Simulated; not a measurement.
Input:

Input:
```yaml
crystal:
  periodic: [false, false, false]
  atoms:
    - {symbol: C, position_ang: [0.12308422, 0.72061912, -0.00429280]}
    - {symbol: N, position_ang: [-0.08838777, -0.65459201, 0.00350807]}
    - {symbol: H, position_ang: [-0.49686671, -1.03048228, 0.84594274]}
    - {symbol: H, position_ang: [-0.52475103, -1.03565837, -0.82245818]}
    - {symbol: H, position_ang: [0.46644963, 1.16516893, 0.91843734]}
    - {symbol: H, position_ang: [0.43537713, 1.15940103, -0.94072157]}
basis:
  gaussian:
    orbitals: def2-TZVPD
hamiltonian:
  xc: {name: r2SCAN}
magnetization: {spin_polarized: true, initial_magnetization: 1}
output: {forces: true}
```

### Question
What final total energy does it print?

### Answer
-95.18359 Eh (r2SCAN/def2-TZVPD). The basis has 110 functions.

It need not be the lowest isomer of its formula.
